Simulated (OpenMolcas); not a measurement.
# doublet HCl+, step by step

Wanted: a series of 9 runs (ROHF/6-31G, CASSCF(7,5)/6-31G, CASPT2(7,5)/6-31G, CASPT2[IPEA 0](7,5)/6-31G, SC-NEVPT2(7,5)/6-31G, PC-NEVPT2(7,5)/6-31G, MC-PDFT[tPBE](7,5)/6-31G, MRCI(7,5)/6-31G, and more) of doublet HCl+. 

Program for the calculation: OpenMolcas 26.06.

## (1) The system as given

HCl+: 2 atoms, total charge +1, spin state doublet. SMILES of the parent species: `Cl`. Geometry: relaxed at PBE0-D4/def2-TZVP. That shape belongs to the parent species and isn't relaxed for this state.

Bond lengths: Cl1–H2 1.279 Å.

## (2) A single-point energy at ROHF/6-31G (run 1)

Input file coord.xyz:

```xyz
2

Cl     0.546000    -0.178500     0.280800
H     -0.546000     0.178500    -0.280800
```

Input file step1.input:

```
&GATEWAY
 BasLib=$CurrDir
 Coord=coord.xyz
 Basis=6-31G
 Group=NoSym

&SEWARD

&SCF
 UHF
 Charge=1
 Spin=2
 PrOrbitals=1 1

&RASSCF
 FileOrb=$Project.UnaOrb
 Spin=2
 Nactel=1 0 0
 Inactive=8
 Ras2=1
 OutOrbitals=Canonical
 OrbListing=Nothing
```

The basis set 6-31G is read from a file made from the Basis Set Exchange's data (not shown).

On the command line:

```bash
export MOLCAS_MEM=1860
pymolcas step1.input > step1.log
```

Output, shortened:

```text
--- Start Module: gateway ---
[...]
--- Stop Module: gateway /rc=_RC_ALL_IS_WELL_ ---
[...]
      Basis functions           15
[...]
--- Start Module: scf ---
[...]
       Convergence after  20 Iterations
[...]
::    Total SCF energy                               -459.6033720349
[...]
      Total spin, S                                     0.5012915025
[...]
--- Stop Module: scf /rc=_RC_ALL_IS_WELL_ ---
--- Start Module: rasscf ---
[...]
      Number of active orbitals                  1
[...]
      Spin quantum number                      0.5
[...]
      Active orbitals                            1
[...]
      Number of CSFs                             1
[...]
      Number of root(s) required                 1
[...]
      Convergence after  5 iterations
[...]
      printout of CI-coefficients larger than  0.05 for root  1
      energy=    -459.602625
      conf/sym  1     Coeff  Weight
             1  u   1.00000 1.00000
      Natural orbitals and occupation numbers for root  1
      sym 1:   1.000000
      ************************************************************************************************************************
      *                                                    Final results                                                     *
[...]
::    RASSCF root number  1 Total energy:   -459.60262548
[...]
      Total electronic charge=   17.000000
      Total            charge=    1.000000
[...]
      Dipole Moment (debye):
      Origin of the operator (angstrom)=    0.5154   -0.1685    0.2651
                   X= -2.0719E+00               Y=  6.7735E-01               Z= -1.0655E+00           Total=  2.4263E+00
      Center of Charge (angstrom)
[...]
--- Stop Module: rasscf /rc=_RC_ALL_IS_WELL_ ---
[...]
```

Run time: 1.4 s. Hardware: 1 thread of Intel Xeon 6975P-C (Granite Rapids), shared host; peak memory 0.37 GiB.

## (3) A single-point energy at CASSCF(7,5)/6-31G (run 2)

coord.xyz is that of step 2.

Input file step2.inp:

```
&gateway
baslib
$CurrDir
coord
coord.xyz
basis
6-31G
group
NoSym
&seward
&rasscf
fileorb
$CurrDir/step1.RasOrb
spin
2
nactel
7 0 0
inactive
5
ras2
5
orblisting
Nothing
```

The basis set 6-31G is read from a file made from the Basis Set Exchange's data (not shown).

On the command line:

```bash
export MOLCAS_MEM=1860
pymolcas step2.inp > step2.log
```

Output, shortened:

```text
--- Start Module: gateway ---
[...]
--- Stop Module: gateway /rc=_RC_ALL_IS_WELL_ ---
--- Start Module: seward ---
[...]
      Basis functions           15
--- Stop Module: seward /rc=_RC_ALL_IS_WELL_ ---
--- Start Module: rasscf ---
[...]
      Number of active orbitals                  5
[...]
      Spin quantum number                      0.5
[...]
      Active orbitals                            5
[...]
      Number of CSFs                            40
[...]
      Number of root(s) required                 1
[...]
      Convergence after  9 iterations
[...]
      printout of CI-coefficients larger than  0.05 for root  1
      energy=    -459.622584
      conf/sym  11111     Coeff  Weight
             1  222u0  -0.99319 0.98642
            22  202u2  -0.10831 0.01173
      Natural orbitals and occupation numbers for root  1
      sym 1:   1.999249   1.975334   1.999815   1.000000   0.025601
      ************************************************************************************************************************
      *                                                    Final results                                                     *
[...]
::    RASSCF root number  1 Total energy:   -459.62258362
[...]
      Total electronic charge=   17.000000
      Total            charge=    1.000000
[...]
      Dipole Moment (debye):
      Origin of the operator (angstrom)=    0.5154   -0.1685    0.2651
                   X= -1.8861E+00               Y=  6.1660E-01               Z= -9.6997E-01           Total=  2.2087E+00
      Center of Charge (angstrom)
[...]
--- Stop Module: rasscf /rc=_RC_ALL_IS_WELL_ ---
[...]
```

It took 1.1 s on 1 thread of Intel Xeon 6975P-C (Granite Rapids), shared host; peak memory 0.37 GiB.

Runs 3 to 6 aren't shown in full; the table further down has their settings and results.

## (4) The energy at MC-PDFT[tPBE](7,5)/6-31G (run 7)

coord.xyz is that of step 3.

Input file step7.input:

```
&GATEWAY
  BASLIB=$CurrDir
  COORD=coord.xyz
  BASIS=6-31G
  GROUP=NoSym

&SEWARD

&RASSCF
  FILEORB=$CurrDir/step2.RasOrb
  SPIN=2
  NACTEL=7 0 0
  INACTIVE=5
  RAS2=5
  ORBLISTING=Nothing

&MCPDFT
  KSDFT=T:PBE
```

The basis set 6-31G is read from a file made from the Basis Set Exchange's data (not shown).

On the command line:

```bash
export MOLCAS_MEM=1860
pymolcas step7.input > step7.log
```

Output, shortened:

```text
--- Start Module: gateway ---
[...]
--- Stop Module: gateway /rc=_RC_ALL_IS_WELL_ ---
[...]
      Basis functions           15
[...]
--- Start Module: rasscf ---
[...]
      Number of active orbitals                  5
[...]
      Spin quantum number                      0.5
[...]
      Active orbitals                            5
[...]
      Number of CSFs                            40
[...]
      Number of root(s) required                 1
[...]
      Convergence after  4 iterations
[...]
      printout of CI-coefficients larger than  0.05 for root  1
      energy=    -459.622584
      conf/sym  11111     Coeff  Weight
             1  222u0  -0.99319 0.98642
            22  202u2  -0.10831 0.01173
      Natural orbitals and occupation numbers for root  1
      sym 1:   1.999249   1.975334   1.999815   1.000000   0.025601
      ************************************************************************************************************************
      *                                                    Final results                                                     *
[...]
::    RASSCF root number  1 Total energy:   -459.62258362
[...]
      Total electronic charge=   17.000000
      Total            charge=    1.000000
[...]
      Dipole Moment (debye):
      Origin of the operator (angstrom)=    0.5154   -0.1685    0.2651
                   X= -1.8861E+00               Y=  6.1660E-01               Z= -9.6997E-01           Total=  2.2087E+00
      Center of Charge (angstrom)
[...]
--- Stop Module: rasscf /rc=_RC_ALL_IS_WELL_ ---
--- Start Module: mcpdft ---
[...]
 ###    WARNING: Deprecation warning: KSDF should be replaced                ###
 ###    with FUNC keyword                                                    ###
 ###############################################################################
[...]
::    MCPDFT root number  1 Total energy:   -460.09052561
--- Stop Module: mcpdft /rc=_RC_ALL_IS_WELL_ ---
[...]
```

It took 1.2 s on 1 thread of Intel Xeon 6975P-C (Granite Rapids), shared host; peak memory 0.37 GiB.

Run 8 isn't shown in full; the table further down has it.

## (5) A single-point energy at MRACPF(7,5)/6-31G (run 9)

coord.xyz is that of step 4.

Input file step9.inp:

```
&GATEWAY
BASLIB=$CurrDir
COORD=coord.xyz
BASIS=6-31G
GROUP=NoSym
&SEWARD
&RASSCF
FILEORB=$CurrDir/step2.RasOrb
SPIN=2
NACTEL=7 0 0
INACTIVE=5
RAS2=5
ORBLISTING=Nothing
&MOTRA
LUMORB
FROZEN=5
&GUGA
ELECTRONS=7
SPIN=2
INACTIVE=0
ACTIVE=5
CIALL=1
&MRCI
ACPF
```

The basis set 6-31G is read from a file made from the Basis Set Exchange's data (not shown).

On the command line:

```bash
export MOLCAS_MEM=1860
pymolcas step9.inp > step9.log
```

Output, shortened:

```text
--- Start Module: gateway ---
[...]
--- Stop Module: gateway /rc=_RC_ALL_IS_WELL_ ---
[...]
      Basis functions           15
[...]
      Number of active orbitals                  5
[...]
      Spin quantum number                      0.5
[...]
      Active orbitals                            5
[...]
      Number of CSFs                            40
[...]
      Number of root(s) required                 1
[...]
      Convergence after  4 iterations
[...]
      printout of CI-coefficients larger than  0.05 for root  1
      energy=    -459.622584
      conf/sym  11111     Coeff  Weight
             1  222u0  -0.99319 0.98642
            22  202u2  -0.10831 0.01173
      Natural orbitals and occupation numbers for root  1
      sym 1:   1.999249   1.975334   1.999815   1.000000   0.025601
      ************************************************************************************************************************
      *                                                    Final results                                                     *
[...]
::    RASSCF root number  1 Total energy:   -459.62258362
[...]
      Dipole Moment (debye):
      Origin of the operator (angstrom)=    0.5154   -0.1685    0.2651
                   X= -1.8861E+00               Y=  6.1660E-01               Z= -9.6997E-01           Total=  2.2087E+00
      Center of Charge (angstrom)
[...]
      *** WARNING: Default frozen orbitals is overwritten by user input.
      *** Default values:   5
[...]
--- Start Module: guga ---
[...]
--- Stop Module: guga /rc=_RC_ALL_IS_WELL_ ---
--- Start Module: mrci ---
[...]
       USE THE DEFAULT ACPF G-VALUE GFAC=  0.28571428571428570
[...]
    MR ACPF CALCULATION.
[...]
            REFERENCE CI ENERGY:  -459.62258362
[...]
        ACPF CORRELATION ENERGY:    -0.02288860
                    ACPF ENERGY:  -459.64547222
[...]
      Total electronic charge=   17.000000
      Total            charge=    1.000000
[...]
  ACPF State   1     Total energy:   -459.64547222
[...]
--- Stop Module: mrci /rc=_RC_ALL_IS_WELL_ ---
[...]
```

Run time: 1.2 s. Hardware: 1 thread of Intel Xeon 6975P-C (Granite Rapids), shared host; peak memory 0.37 GiB.

## (6) Overview of the runs

```
run                      level   active rule  inactive  energy (Eh)  wall time
  1                 ROHF/6-31G             –         –  -459.602625      1.4 s
  2          CASSCF(7,5)/6-31G  full valence         5  -459.622584      1.1 s
  3          CASPT2(7,5)/6-31G  full valence         5  -459.641584      1.1 s
  4  CASPT2[IPEA 0](7,5)/6-31G  full valence         5  -459.642085      1.1 s
  5       SC-NEVPT2(7,5)/6-31G  full valence         5  -459.639541      1.1 s
  6       PC-NEVPT2(7,5)/6-31G  full valence         5  -459.639844      1.1 s
  7   MC-PDFT[tPBE](7,5)/6-31G  full valence         5  -460.090526      1.2 s
  8            MRCI(7,5)/6-31G  full valence         5  -459.645291      1.1 s
  9          MRACPF(7,5)/6-31G  full valence         5  -459.645472      1.2 s
```

## (7) Results

```
                              quantity          value
run 9, MRACPF(7,5)/6-31G: total energy  -459.64547 Eh
```

What this shows: Below the ROHF energy at the same shape and in the same basis (6-31G): CASSCF(7,5) -20.0 mEh; CASPT2(7,5) -39.0 mEh; CASPT2[IPEA 0](7,5) -39.5 mEh; SC-NEVPT2(7,5) -36.9 mEh; PC-NEVPT2(7,5) -37.2 mEh; MRCI(7,5) -42.7 mEh. Active-space methods hold only the correlation inside their space unless a perturbation or CI step follows. All runs together took 10 s, the longest 1.4 s.
